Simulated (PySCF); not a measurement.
PySCF input:

```python
from pyscf import gto, scf, mp, cc as ccmod

mol = gto.M(
    atom='''
    C    -0.18331015    0.82218101   -0.00200557
    C     0.95939345    1.42913572   -0.00491648
    Cl   -0.32505073   -0.94519596    0.00290529
    H    -1.15024766    1.30588412   -0.00222400
    H     2.01961031    1.25454689   -0.00563361
    ''',
    basis='cc-pvdz',
    charge=0,
    spin=1,
    verbose=4,
)

mf = scf.UHF(mol)
mf.conv_tol = 1e-10
mf.max_cycle = 100
mf.kernel()
mo, _, stable, _ = mf.stability(return_status=True)
if not stable:
    mf.kernel(mf.make_rdm1(mo, mf.mo_occ))
mp2 = mp.MP2(mf, frozen=7).run()
cc = ccmod.CCSD(mf, frozen=7)
cc.max_cycle = 100
cc.kernel()
et = cc.ccsd_t()
print(f'E(CCSD(T)) = {cc.e_tot + et:.9f}')
```

Question: Predict the final energy.

Answer: -536.73239 Eh (CCSD(T)/cc-pVDZ).

The determinant is spin-contaminated: <S^2> is 0.95 against 0.75 for a pure state.
